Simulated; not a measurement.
in.yaml

```yaml
crystal:
  periodic: [false, false, false]
  atoms:
    - {symbol: Cu, position_ang: [0.000000, 0.000000, 1.635000]}
    - {symbol: C, position_ang: [0.000000, 0.000000, -0.261200]}
    - {symbol: O, position_ang: [0.000000, 0.000000, -1.373800]}
basis:
  gaussian: {orbitals: def2-SVP}
total_charge: 1
correlation: {active_space: {window: {electrons: 2, orbitals: 2}, states: [{multiplicity: 1, irrep: Sigma, weights: [1]}]}}
scf: {omitted_lower_state_checks: [cluster_reference]}
```

```sh
$ dft run in.yaml --threads 1 --pin off --events-out ev --progress --plain --max-ram 2393MiB
```

(1) One thing in this input was set wrong on purpose, beside settings that are merely unusual. What is the gravest fault, and what does the program do?

Answers

(1) Irrep not in the group. How the run ends: stopped by an error.
```
these checks for a lower state are left out or cut short: cluster_reference
1048 factors; integrals over basis functions are off by at most 2.0e-7 eV
mean field evaluation 1: about -47638.5630 eV, gradient 8.5e1 eV
mean field evaluation 2: about -47638.9974 eV, gradient 8.5e1 eV
mean field evaluation 4: about -47650.3023 eV, gradient 7.9e0 eV
mean field evaluation 8: about -47650.4979 eV, gradient 1.0e0 eV
mean field evaluation 16: about -47650.5020 eV, gradient 4.9e-6 eV
mean field -47650.50198508 eV, -1751.1236492814 hartree, gradient 4.9e-6 eV, S^2 0.000000; 0 other end points of the search recorded, 0 dependent functions left out
reference -47650.50198508 eV, -1751.1236492814 hartree; 21, 21 occupied and 38, 38 virtual orbitals, 1048 factors
Error: the irrep Sigma is not accepted for these orbitals, which take A1, B1, B2, A2, or 1 to 4
```

Timing: the run behind this (3 atoms in its input) lasted 0.78 s of wall time on one thread of Arm Neoverse V1. The host was shared with other jobs. The program was a development build.
